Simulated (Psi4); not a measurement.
# C2HF2 (SMILES F/[C]=C\F): UHF/6-31G(d) (spherical functions, sweep point 4)

Aim: the vertical ionisation energy of C2HF2 at UHF/6-31G* (spherical functions, sweep point 4), from 2 runs. Input form: a Python script.

The calculation is run with Psi4 1.11.

## Step 1: The system as given

C2HF2: 5 atoms, total charge 0, spin state doublet. As SMILES, `F/[C]=C\F`. The coordinates come from a PBE0-D4/def2-TZVP relaxation.

Bond lengths: F1–C2 1.295 Å, C2–C3 1.313 Å, C3–F4 1.341 Å, C3–H5 1.080 Å. Angles: F1–C2–C3 131.7°, C2–C3–F4 122.5°, C2–C3–H5 122.5°, F4–C3–H5 115.0°.

## Step 2: A single-point energy at UHF/6-31G(d) (spherical functions, sweep point 4)

calc.py reads:

```python
import psi4

psi4.set_memory('1600 MB')
psi4.set_num_threads(1)
psi4.core.set_output_file('psi4.out', False)

geom = psi4.geometry("""
0 2
F     -1.049400     0.476000    -1.486200
C     -0.104000    -0.180300    -0.893200
C      0.314100    -0.175100     0.351300
F     -0.242000     0.599600     1.294700
H      1.131100    -0.793900     0.692000
symmetry c1
""")

psi4.set_options({
    'basis': '6-31G*',
    'reference': 'uhf',
    'puream': True,
    'scf_type': 'pk',
    'maxiter': 150,
})

e_tot, wfn = psi4.energy('scf', return_wfn=True)
print(f'total energy {e_tot:.8f} hartree = {e_tot * 27.211386:.5f} eV')
for k, v in sorted(psi4.core.scalar_variables().items()):
    print(f'{k:45s} {v:18.10f}')
```

The run is started by

```
python calc.py
```

psi4.out (excerpt; [...] marks lines left out):

```text
[...]
  Running in c1 symmetry.
[...]
  Nuclear repulsion =  105.172287960064480
[...]
  Multiplicity = 2
[...]
  Nalpha       = 16
  Nbeta        = 15
[...]
    Number of basis functions: 58
[...]
   @UHF iter   1:  -275.00416391195290   -6.73748e-01   5.37786e-03 DIIS/ADIIS
[...]
   @UHF iter  15:  -275.06937655477032   -2.71410e-08   3.80198e-07 DIIS
[...]
   @S^2 Observed:                9.505353403E-01
[...]
    Orbital Energies [Eh]
    ---------------------
    Alpha Occupied:
       1A    -26.351534     2A    -26.314173     3A    -11.363291
       4A    -11.326414     5A     -1.682749     6A     -1.628609
       7A     -1.077331     8A     -0.864195     9A     -0.783281
      10A     -0.760261    11A     -0.746574    12A     -0.711398
      13A     -0.678258    14A     -0.598834    15A     -0.485253
      16A     -0.410794
    Alpha Virtual:
      17A      0.193110    18A      0.253353    19A      0.295352
      20A      0.483626    21A      0.532145    22A      0.699737
      23A      0.704104    24A      0.737755    25A      0.755381
[...]
  @UHF Final Energy:  -275.06937655477032
   => Energetics <=
    Nuclear Repulsion Energy =            105.1722879600644802
    One-Electron Energy =                -589.6484364376199210
    Two-Electron Energy =                 209.4067719227851399
    Total Energy =                       -275.0693765547703151
  UHF NO Occupations:
  HONO-2 :   14  A 1.9980315
  HONO-1 :   15  A 1.8988984
[...]
 Multipole Moments:
 ------------------------------------------------------------------------------------
     Multipole            Electronic (a.u.)      Nuclear  (a.u.)        Total (a.u.)
 ------------------------------------------------------------------------------------
 L = 1.  Multiply by 2.5417464519 to convert [e a0] to [Debye]
 Dipole X            :         -1.4344522            1.9641372            0.5296850
 Dipole Y            :          1.0354823           -1.5273652           -0.4918829
 Dipole Z            :         -0.7677398            0.6871026           -0.0806372
 Magnitude           :                                                    0.7273358
[...]
```

On the terminal:

```text
total energy -275.06937655 hartree = -7485.01898 eV
CURRENT ENERGY                                   -275.0693765548
CURRENT REFERENCE ENERGY                         -275.0693765548
DD SOLVATION ENERGY                                 0.0000000000
HF KINETIC ENERGY                                 275.0471459975
HF POTENTIAL ENERGY                              -550.1165225523
HF TOTAL ENERGY                                  -275.0693765548
HF VIRIAL RATIO                                     2.0000808245
NUCLEAR REPULSION ENERGY                          105.1722879601
ONE-ELECTRON ENERGY                              -589.6484364376
PCM POLARIZATION ENERGY                             0.0000000000
PE ENERGY                                           0.0000000000
SCF ITERATION ENERGY                             -275.0693765548
SCF ITERATIONS                                     15.0000000000
SCF TOTAL ENERGY                                 -275.0693765548
TWO-ELECTRON ENERGY                               209.4067719228
```

Run time: 1.4 s. Hardware: 1 thread of Intel Xeon 6975P-C (Granite Rapids), shared host; peak memory 0.2 GiB.

## Step 3: The singlet cation

run.py reads:

```python
import psi4

psi4.set_memory(1600000000)
psi4.set_num_threads(1)
psi4.core.set_output_file('run.log', False)

mol = psi4.geometry("""
1 1
F     -1.049400     0.476000    -1.486200
C     -0.104000    -0.180300    -0.893200
C      0.314100    -0.175100     0.351300
F     -0.242000     0.599600     1.294700
H      1.131100    -0.793900     0.692000
symmetry c1
""")

psi4.set_options({
    'basis': '6-31G*',
    'reference': 'rhf',
    'puream': True,
    'scf_type': 'pk',
})

e_tot = psi4.energy('scf')
print(f'scf energy: {e_tot:.10f} Eh')
```

The run is started by

```
python run.py
```

run.log (excerpt; [...] marks lines left out):

```text
[...]
  Running in c1 symmetry.
[...]
  Nuclear repulsion =  105.172287960064480
[...]
  Multiplicity = 1
[...]
  Nalpha       = 15
  Nbeta        = 15
[...]
    Number of basis functions: 58
[...]
   @RHF iter   1:  -274.52304694072348   -1.92631e-01   7.90364e-03 DIIS/ADIIS
[...]
   @RHF iter  10:  -274.65135925999266   -4.02034e-08   6.11958e-07 DIIS
[...]
    Orbital Energies [Eh]
    ---------------------
    Doubly Occupied:
       1A    -26.707791     2A    -26.611402     3A    -11.769864
       4A    -11.684103     5A     -2.003422     6A     -1.910081
       7A     -1.390739     8A     -1.164052     9A     -1.067565
      10A     -1.061337    11A     -1.035240    12A     -0.990159
      13A     -0.966345    14A     -0.883855    15A     -0.723027
[...]
  @RHF Final Energy:  -274.65135925999266
   => Energetics <=
    Nuclear Repulsion Energy =            105.1722879600644802
    One-Electron Energy =                -579.7093231364536905
    Two-Electron Energy =                 199.8856759163965648
    Total Energy =                       -274.6513592599926596
[...]
 Multipole Moments:
 ------------------------------------------------------------------------------------
     Multipole            Electronic (a.u.)      Nuclear  (a.u.)        Total (a.u.)
 ------------------------------------------------------------------------------------
 L = 1.  Multiply by 2.5417464519 to convert [e a0] to [Debye]
 Dipole X            :         -0.8415017            1.9641372            1.1226355
 Dipole Y            :          0.3149747           -1.5273652           -1.2123905
 Dipole Z            :         -1.4228364            0.6871026           -0.7357338
 Magnitude           :                                                    1.8087303
[...]
```

Standard output:

```text
scf energy: -274.6513592600 Eh
```

It took 1.3 s on 1 thread of Intel Xeon 6975P-C (Granite Rapids), shared host; peak memory 0.2 GiB.

## Step 4: Summary of results

Level: UHF/6-31G* (spherical functions, sweep point 4).

| quantity | value |
| --- | --- |
| doublet C2HF2: total energy | -275.06938 Eh |
| doublet C2HF2: dipole moment | 1.85 D |
| doublet C2HF2: HOMO energy (highest over α and β) | -10.78 eV |
| doublet C2HF2: LUMO energy (lowest over α and β) | 2.76 eV |
| doublet C2HF2: ⟨S²⟩ | 0.951 |
| singlet cation: total energy | -274.65136 Eh |
| singlet cation: HOMO energy | -19.67 eV |
| singlet cation: LUMO energy | -9.24 eV |
| singlet cation: HOMO–LUMO gap | 10.43 eV |
| vertical ionisation energy (to the singlet cation) | 11.375 eV |

**Reading.** Removing an electron at fixed nuclei costs 11.37 eV (1098 kJ/mol). Only the singlet of the ionised species was computed; a triplet could lie lower. ⟨S²⟩ (doublet C2HF2) is 0.95 where a pure doublet has 0.75: the reference is spin-contaminated.
